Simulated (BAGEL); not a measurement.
# PBE0/6-31G(d) (density fitting with cc-pvqz-jkfit, spherical functions) run of C6H10 (cyclohexene)

What is the energy change on altering one bond length of C6H10 (cyclohexene) at PBE0/6-31G* (density fitting with cc-pvqz-jkfit, spherical functions)? 

Program for the calculation: BAGEL 1.2.2.

1 further run of the same task is left out (set aside as unsound or not needed).

## (1) The system as given

The species is C6H10 (16 atoms), meant as a singlet with charge 0. SMILES: `C1=CCCCC1`. The shape is that of a PBE0-D4/def2-TZVP optimisation. This is one conformer, not always the lowest.

Bond lengths: C1–C2 1.329 Å, C2–C3 1.497 Å, C3–C4 1.523 Å, C4–C5 1.521 Å, C1–C6 1.497 Å, C5–C6 1.523 Å, C1–H7 1.087 Å, C2–H8 1.087 Å, C3–H9 1.095 Å, C3–H10 1.099 Å, C4–H11 1.093 Å, C4–H12 1.096 Å, C5–H13 1.093 Å, C5–H14 1.096 Å, C6–H15 1.099 Å, C6–H16 1.095 Å. Some angles: C1–C2–C3 123.4°, C2–C1–C6 123.4°, C2–C3–C4 111.9°, C3–C4–C5 110.8°, C4–C5–C6 110.8°, C1–C6–C5 111.9°, C1–C2–H8 119.3°, C3–C2–H8 117.3°, C2–C1–H7 119.3°, C6–C1–H7 117.3°.

## (2) A single-point energy at PBE0/6-31G(d) (density fitting with cc-pvqz-jkfit, spherical functions)

Input file input.json:

```json
{ "bagel" : [

{
  "title" : "molecule",
  "basis" : "6-31gs.json",
  "df_basis" : "cc-pvqz-jkfit",
  "angstrom" : true,
  "geometry" : [
    { "atom" : "C", "xyz" : [      -0.464050,      -0.236510,       1.452750 ] },
    { "atom" : "C", "xyz" : [       0.851280,      -0.250760,       1.262640 ] },
    { "atom" : "C", "xyz" : [       1.493350,      -0.063410,      -0.076620 ] },
    { "atom" : "C", "xyz" : [       0.487870,      -0.193190,      -1.212890 ] },
    { "atom" : "C", "xyz" : [      -0.788270,       0.571000,      -0.893930 ] },
    { "atom" : "C", "xyz" : [      -1.453320,       0.013300,       0.357340 ] },
    { "atom" : "H", "xyz" : [      -0.858780,      -0.407740,       2.450660 ] },
    { "atom" : "H", "xyz" : [       1.509460,      -0.411400,       2.112320 ] },
    { "atom" : "H", "xyz" : [       2.302040,      -0.791890,      -0.200040 ] },
    { "atom" : "H", "xyz" : [       1.979770,       0.921010,      -0.112290 ] },
    { "atom" : "H", "xyz" : [       0.927280,       0.159490,      -2.149980 ] },
    { "atom" : "H", "xyz" : [       0.243480,      -1.252050,      -1.357210 ] },
    { "atom" : "H", "xyz" : [      -1.481780,       0.537710,      -1.738640 ] },
    { "atom" : "H", "xyz" : [      -0.540980,       1.626250,      -0.729490 ] },
    { "atom" : "H", "xyz" : [      -1.978910,      -0.922190,       0.121630 ] },
    { "atom" : "H", "xyz" : [      -2.228430,       0.700370,       0.713770 ] }
  ]
},

{ "title" : "ks", "xc_func" : "pbe0" },

{ "title" : "print", "file" : "orbitals.molden", "orbitals" : true }

]}
```

The basis set 6-31G* is read from a file made from the Basis Set Exchange's data (not shown).

On the command line:

```console
$ BAGEL_NUM_THREADS=1 BAGEL input.json > input.out
```

Standard output:

```text
* using 1 threads per process

  ===============================================================
  ===============================================================

  *** Geometry ***

  { "atom" : "C", "xyz" : [     -0.876927,     -0.446939,      2.745300 ] },
  { "atom" : "C", "xyz" : [      1.608686,     -0.473868,      2.386044 ] },
  { "atom" : "C", "xyz" : [      2.822023,     -0.119828,     -0.144791 ] },
  { "atom" : "C", "xyz" : [      0.921941,     -0.365076,     -2.292030 ] },
  { "atom" : "C", "xyz" : [     -1.489614,      1.079034,     -1.689283 ] },
  { "atom" : "C", "xyz" : [     -2.746377,      0.025133,      0.675275 ] },
  { "atom" : "H", "xyz" : [     -1.622859,     -0.770517,      4.631076 ] },
  { "atom" : "H", "xyz" : [      2.852466,     -0.777433,      3.991706 ] },
  { "atom" : "H", "xyz" : [      4.350225,     -1.496455,     -0.378021 ] },
  { "atom" : "H", "xyz" : [      3.741223,      1.740457,     -0.212197 ] },
  { "atom" : "H", "xyz" : [      1.752305,      0.301392,     -4.062873 ] },
  { "atom" : "H", "xyz" : [      0.460111,     -2.366032,     -2.564755 ] },
  { "atom" : "H", "xyz" : [     -2.800158,      1.016125,     -3.285553 ] },
  { "atom" : "H", "xyz" : [     -1.022304,      3.073167,     -1.378536 ] },
  { "atom" : "H", "xyz" : [     -3.739598,     -1.742687,      0.229847 ] },
  { "atom" : "H", "xyz" : [     -4.211122,      1.323507,      1.348830 ] },

  Number of auxiliary basis functions:     1146

  Since a DF basis is specified, we compute 2- and 3-index integrals:
    o Being stored without compression. Storage requirement is 0.099 GB

  Number of basis functions:      104
  Number of electrons      :       46

    * METHOD: MOLECULE                             1.50

  *** Kohn-Sham DFT ***

    * Removing 36330 points whose weight is below 1.00e-10
    * Grid points: 202166

  === Nuclear Repulsion ===
   237.9764020774

       - DIIS with orbital gradients will be used.

  === KS iteration (pbe0 / 6-31gs.json) ===
      0       -189.78226142          0.16231039           0.91
      1       -197.01428062          0.10586286           0.85
      2       -202.83616533          0.17305008           0.88
      3       -227.92356463          0.08687074           0.89
      4       -230.63132938          0.07351810           0.89
      5       -231.88207902          0.06076534           0.89
      6       -233.71779656          0.02913685           0.90
      7       -234.31233200          0.00732023           0.89
      8       -234.34370480          0.00394682           0.91
      9       -234.35483555          0.00071941           0.87
     10       -234.35514978          0.00028647           0.90
     11       -234.35521216          0.00001845           0.91
     12       -234.35521234          0.00000937           0.93
     13       -234.35521239          0.00000367           0.91
     14       -234.35521240          0.00000070           0.93
     15       -234.35521240          0.00000010           0.93
     16       -234.35521240          0.00000004           0.93
     17       -234.35521240          0.00000002           0.93
     18       -234.35521240          0.00000000           0.91
    * SCF iteration converged.

    * Permanent dipole moment:
           (    0.013146,    -0.016477,     0.091473) a.u.

    * METHOD: KS                                  18.49

    * METHOD: PRINT                                0.01

  ===============================================================
```

Wall time 20 s (1 thread of Intel Xeon 6975P-C (Granite Rapids), shared host); peak memory 0.96 GiB.

## (3) The distorted shape

Input file input.json:

```json
{ "bagel" : [

{
  "title" : "molecule",
  "basis" : "6-31gs.json",
  "df_basis" : "cc-pvqz-jkfit",
  "angstrom" : true,
  "geometry" : [
    { "atom" : "C", "xyz" : [   -0.537009,   -0.384164,    1.458100 ] },
    { "atom" : "C", "xyz" : [    0.778321,   -0.398414,    1.267990 ] },
    { "atom" : "C", "xyz" : [    1.420391,   -0.211064,   -0.071270 ] },
    { "atom" : "C", "xyz" : [    0.414911,   -0.340844,   -1.207540 ] },
    { "atom" : "C", "xyz" : [   -0.861229,    0.423346,   -0.888580 ] },
    { "atom" : "C", "xyz" : [   -1.526279,   -0.134354,    0.362690 ] },
    { "atom" : "H", "xyz" : [   -0.931739,   -0.555394,    2.456010 ] },
    { "atom" : "H", "xyz" : [    1.436501,   -0.559054,    2.117670 ] },
    { "atom" : "H", "xyz" : [    2.229081,   -0.939544,   -0.194690 ] },
    { "atom" : "H", "xyz" : [    1.979770,    0.921010,   -0.112290 ] },
    { "atom" : "H", "xyz" : [    0.854321,    0.011836,   -2.144630 ] },
    { "atom" : "H", "xyz" : [    0.170521,   -1.399704,   -1.351860 ] },
    { "atom" : "H", "xyz" : [   -1.554739,    0.390056,   -1.733290 ] },
    { "atom" : "H", "xyz" : [   -0.613939,    1.478596,   -0.724140 ] },
    { "atom" : "H", "xyz" : [   -2.051869,   -1.069844,    0.126980 ] },
    { "atom" : "H", "xyz" : [   -2.301389,    0.552716,    0.719120 ] }
  ]
},
{
  "title" : "ks",
  "xc_func" : "pbe0"
},
{
  "title" : "print",
  "file" : "orbitals.molden",
  "orbitals" : true
}

]}
```

The basis set 6-31G* is read from a file made from the Basis Set Exchange's data (not shown).

On the command line:

```console
$ BAGEL_NUM_THREADS=1 BAGEL input.json > input.out
```

Standard output:

```text
* using 1 threads per process

  ===============================================================
  ===============================================================

  *** Geometry ***

  { "atom" : "C", "xyz" : [     -1.014800,     -0.725965,      2.755410 ] },
  { "atom" : "C", "xyz" : [      1.470814,     -0.752893,      2.396154 ] },
  { "atom" : "C", "xyz" : [      2.684150,     -0.398853,     -0.134681 ] },
  { "atom" : "C", "xyz" : [      0.784068,     -0.644102,     -2.281920 ] },
  { "atom" : "C", "xyz" : [     -1.627487,      0.800008,     -1.679173 ] },
  { "atom" : "C", "xyz" : [     -2.884249,     -0.253892,      0.685385 ] },
  { "atom" : "H", "xyz" : [     -1.760732,     -1.049543,      4.641186 ] },
  { "atom" : "H", "xyz" : [      2.714593,     -1.056459,      4.001816 ] },
  { "atom" : "H", "xyz" : [      4.212353,     -1.775481,     -0.367911 ] },
  { "atom" : "H", "xyz" : [      3.741223,      1.740457,     -0.212197 ] },
  { "atom" : "H", "xyz" : [      1.614433,      0.022367,     -4.052763 ] },
  { "atom" : "H", "xyz" : [      0.322238,     -2.645057,     -2.554645 ] },
  { "atom" : "H", "xyz" : [     -2.938031,      0.737099,     -3.275443 ] },
  { "atom" : "H", "xyz" : [     -1.160177,      2.794141,     -1.368426 ] },
  { "atom" : "H", "xyz" : [     -3.877470,     -2.021712,      0.239957 ] },
  { "atom" : "H", "xyz" : [     -4.348995,      1.044482,      1.358940 ] },

  Number of auxiliary basis functions:     1146

  Since a DF basis is specified, we compute 2- and 3-index integrals:
    o Being stored without compression. Storage requirement is 0.099 GB

  Number of basis functions:      104
  Number of electrons      :       46

    * METHOD: MOLECULE                             1.46

  *** Kohn-Sham DFT ***

    * Removing 36100 points whose weight is below 1.00e-10
    * Grid points: 202396

  === Nuclear Repulsion ===
   237.2816918132

       - DIIS with orbital gradients will be used.

  === KS iteration (pbe0 / 6-31gs.json) ===
      0       -189.67570634          0.16187623           0.89
      1       -196.96370544          0.10542582           0.89
      2       -201.89490371          0.17262784           0.92
      3       -227.43851770          0.08984113           0.93
      4       -228.56391395          0.08627096           0.93
      5       -231.61947954          0.06329328           0.89
      6       -232.56080805          0.05047457           0.92
      7       -234.03514124          0.02015683           0.91
      8       -234.31762888          0.00589820           0.89
      9       -234.34248014          0.00141884           0.88
     10       -234.34369684          0.00058101           0.88
     11       -234.34394898          0.00012422           0.90
     12       -234.34395984          0.00002374           0.91
     13       -234.34396027          0.00000504           0.92
     14       -234.34396028          0.00000211           0.91
     15       -234.34396028          0.00000122           0.89
     16       -234.34396028          0.00000029           0.89
     17       -234.34396028          0.00000007           0.90
     18       -234.34396028          0.00000002           0.90
     19       -234.34396028          0.00000001           0.91
    * SCF iteration converged.

    * Permanent dipole moment:
           (    0.063719,     0.035439,     0.086707) a.u.

    * METHOD: KS                                  19.46

    * METHOD: PRINT                                0.01

  ===============================================================
```

It took 21 s on 1 thread of Intel Xeon 6975P-C (Granite Rapids), shared host; peak memory 0.96 GiB.

## (4) What came out

At PBE0/6-31G* (density fitting with cc-pvqz-jkfit, spherical functions):

| quantity | value |
| --- | --- |
| first shape: total energy | -234.35521 Eh |
| first shape: dipole moment | 0.24 D |
| first shape: HOMO energy | -6.61 eV |
| first shape: LUMO energy | 1.18 eV |
| first shape: HOMO–LUMO gap | 7.79 eV |
| distorted shape: total energy | -234.34396 Eh |
| distorted shape: dipole moment | 0.29 D |
| distorted shape: HOMO energy | -6.60 eV |
| distorted shape: LUMO energy | 1.02 eV |
| distorted shape: HOMO–LUMO gap | 7.62 eV |
| energy change with the C3–H10 bond stretched from 1.099 to 1.263 Å | 0.306 eV |

In words: With the C3–H10 bond stretched from 1.099 to 1.263 Å the energy rises by 0.31 eV (7.1 kcal/mol). The first shape isn't relaxed at this level, so the change isn't measured from a minimum.
